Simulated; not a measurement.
Predict the output of the script below (unnamed code's Python interface).

`h4psi.py`
```python
"""One bond of H4PSi held at set lengths while the rest relaxes."""

from dataclasses import dataclass
import warnings

import dft as az
from ase import Atoms
import numpy as np


@dataclass(frozen=True)
class RunConfig:
    basis_set: str = "def2-SVP"
    xc: str = "B3LYP"


settings = RunConfig()

warnings.simplefilter("ignore", az.DeckWarning)

atoms = Atoms(["Si", "P", "H", "H", "H", "H"], positions=[
    [-1.0091, -0.1416, 0.38],
    [1.1517, 0.2463, 0.6131],
    [-1.7347, 1.137, 0.3492],
    [-1.2421, -0.8671, -0.8776],
    [1.529, -1.1162, 0.2791],
    [1.3053, 0.7415, -0.7439],
])
mol = az.Crystal.molecule_from_ase(atoms)

calc = mol.calculation().basis(gaussian=settings.basis_set).functional(settings.xc).spin("collinear", total=1)
symbols = [site.symbol for site in mol.cartesian_sites]
pairs = [(0, 1), (0, 2), (0, 3), (1, 4), (1, 5)]
print("held (A)   E (eV)        ", "  ".join(f"{symbols[i]}{i}-{symbols[j]}{j}" for i, j in pairs))
for length in [1.35, 1.47, 1.59, 1.76, 1.99]:
    report = calc.relax(constraints=[az.DistanceConstraint((0, 2), at=length)], force_tolerance=0.02, max_steps=60).run(threads=1).report
    xyz = np.array(report["positions_ang"])
    print(f"{length:6.2f} {report['free_energy_ev']:14.5f}  ", "  ".join(f"{np.linalg.norm(xyz[i] - xyz[j]):.3f}" for i, j in pairs))
```

```console
$ python h4psi.py
held (A)   E (eV)         Si0-P1  Si0-H2  Si0-H3  P1-H4  P1-H5
  1.35   -17225.51860   2.280  1.350  1.497  1.430  1.434
  1.47   -17225.73739   2.282  1.470  1.498  1.431  1.434
  1.59   -17225.67363   2.284  1.590  1.499  1.431  1.434
  1.76   -17225.32332   2.286  1.760  1.499  1.432  1.434
  1.99   -17224.65225   2.292  1.990  1.502  1.433  1.434
```

Total energies depend on the basis set; only differences at equal settings carry meaning. The energies are electronic: no zero-point or thermal terms, and the basis set is short of its limit. The script silences the warnings on its input, which a real study should read. Run time: 94 s on 1 thread of Arm Neoverse V1 (shared host), peak memory 0.21 GiB.
